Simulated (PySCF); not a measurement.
# [OF2]+ (SMILES F[O+]F) at 6 levels

Wanted: a comparison of 6 runs (UHF/3-21G, U-r2SCAN/cc-pVTZ, U-wB97M-V/cc-pVTZ, UB2PLYP/cc-pVTZ, UB3LYP/cc-pVTZ, USCS-MP2/cc-pVTZ) of [OF2]+. Input form: a Python script.

The calculation is run with PySCF 2.14.0.

2 further runs of the same task are left out: 2 set aside as unsound or not needed.

### Step 1. The system as given

[OF2]+: 3 atoms, total charge +1, spin state doublet. SMILES: `F[O+]F`. Geometry: relaxed at GFN2-xTB.

Bond lengths: F1–O2 1.287 Å, O2–F3 1.287 Å. Angles: F1–O2–F3 110.7°.

### Step 2. The energy at UHF/3-21G (run 1)

Input file job.py:

```python
from pyscf import gto, scf

molecule = gto.M(
    atom='''
F      1.754271    -0.565727     0.905065
O      0.001134     0.916366     0.100968
F     -1.755404    -0.350620    -1.006052
''',
    basis='3-21g',
    unit='bohr',
    max_memory=1860,
    spin=1,
    charge=1,
    verbose=3,
)

mf = scf.UHF(molecule)
mf.conv_tol = 1e-10
mf.kernel()
if not mf.converged:
    mf = mf.newton().run(mf.mo_coeff, mf.mo_occ)

energy = mf.e_tot
print(f'total energy: {energy:.8f} hartree')
```

Started as:

```bash
$ OMP_NUM_THREADS=1 python job.py
```

Log:

```text
converged SCF energy = -271.500029998003  <S^2> = 0.79531278  2S+1 = 2.0448108
total energy: -271.50003000 hartree
```

Run time: 0.56 s. Hardware: 1 thread of Arm Neoverse V2, shared host; peak memory 0.1 GiB.

### Step 3. A single-point energy at U-r2SCAN/cc-pVTZ (run 2)

Input file input.py:

```python
# oxygen(1+), difluoro-
from pyscf import gto, dft

mol = gto.Mole()
mol.atom = [
    ('F', (0.928320, -0.299370, 0.478940)),
    ('O', (0.000600, 0.484920, 0.053430)),
    ('F', (-0.928920, -0.185540, -0.532380)),
]
mol.verbose = 4
mol.charge = 1
mol.basis = 'cc-pvtz'
mol.max_memory = 1860
mol.spin = 1
mol.build()

mf = dft.UKS(mol, xc='r2scan')
mf.conv_tol = 1e-10
mf.grids.level = 5
mf.kernel()
if not mf.converged:
    mf = mf.newton().run(mf.mo_coeff, mf.mo_occ)

e_final = mf.e_tot
print('E = %.10f Eh' % e_final)
```

Started as:

```bash
$ OMP_NUM_THREADS=1 python input.py
```

Log:

```text
PySCF version 2.14.0

[... 55 lines left out ...]
WARN: HOMO -0.276339322117778 >= LUMO -0.276339322117776
[... 50 lines left out ...]
converged SCF energy = -274.192704052569  <S^2> = 0.75319254  2S+1 = 2.00319
E = -274.1927040526 Eh
```

It took 36 s on 1 thread of Arm Neoverse V2, shared host; peak memory 0.48 GiB.

Runs 3 to 5 aren't shown in full; the table further down has their settings and results.

### Step 4. A single-point energy at USCS-MP2/cc-pVTZ (run 6)

Input file job.py:

```python
from pyscf import gto, mp

mol = gto.Mole()
mol.atom = '''
F      0.928320    -0.299370     0.478940
O      0.000600     0.484920     0.053430
F     -0.928920    -0.185540    -0.532380
'''
mol.spin = 1
mol.max_memory = 1860
mol.verbose = 4
mol.charge = 1
mol.basis = 'cc-pvtz'
mol.build()

mf = mol.UHF()
mf.conv_tol = 1e-10
mf.kernel()
if not mf.converged:
    mf = mf.newton().run(mf.mo_coeff, mf.mo_occ)

pt = mp.MP2(mf, frozen=3).run()
etot = mf.e_tot + 1.2 * pt.e_corr_os + pt.e_corr_ss / 3
print(f'total energy: {etot:.8f} hartree')
```

Started as:

```bash
$ OMP_NUM_THREADS=1 python job.py
```

Log:

```text
PySCF version 2.14.0

[... 107 lines left out ...]
converged SCF energy = -273.112347033552  <S^2> = 0.78223727  2S+1 = 2.0319816
[... 1 line left out ...]
******** <class 'pyscf.mp.ump2.UMP2'> ********
nocc = (np.int64(10), np.int64(9)), nmo = (87, 87)
frozen orbitals 3
E(UMP2) = -273.822700357446  E_corr = -0.71035332389406
E(SCS-UMP2) = -273.803026159241  E_corr = -0.690679125688792
E_corr(same-spin) = -0.186628688058554
E_corr(oppo-spin) = -0.523724635835506
total energy: -273.80302616 hartree
```

It took 3.3 s on 1 thread of Arm Neoverse V2, shared host; peak memory 0.21 GiB.

### Step 5. Overview of the runs

```tsv
run	level	integration grid	nlc grid	energy (Eh)	HOMO energy (eV)	LUMO energy (eV)	⟨S²⟩	wall time
1	UHF/3-21G	–	–	-271.500030	-28.36	-10.39	0.795	0.56 s
2	U-r2SCAN/cc-pVTZ	5	–	-274.192704	-19.53	-16.93	0.753	36 s
3	U-wB97M-V/cc-pVTZ	5	1	-274.227752	-23.71	-13.42	0.753	57 s
4	UB2PLYP/cc-pVTZ	5	–	-274.140501	-24.06	-13.94	0.758	19 s
5	UB3LYP/cc-pVTZ	5	–	-274.290404	-21.01	-16.31	0.753	17 s
6	USCS-MP2/cc-pVTZ	–	–	-273.803026	-28.15	-9.51	0.782	3.3 s
```

### Step 6. Results

| quantity | value |
| --- | --- |
| run 6: total energy | -273.80303 Eh |
| run 6: HOMO energy (Hartree–Fock orbitals) (highest over α and β) | -28.15 eV |
| run 6: LUMO energy (Hartree–Fock orbitals) (lowest over α and β) | -9.51 eV |
| run 6: correlation energy (3 core orbitals frozen) | -690.7 mEh |
| run 6: ⟨S²⟩ of the reference determinant | 0.782 |

What this shows: Totals of different functionals can't be ranked against each other. All runs together took 2.2 min, the longest 57 s.
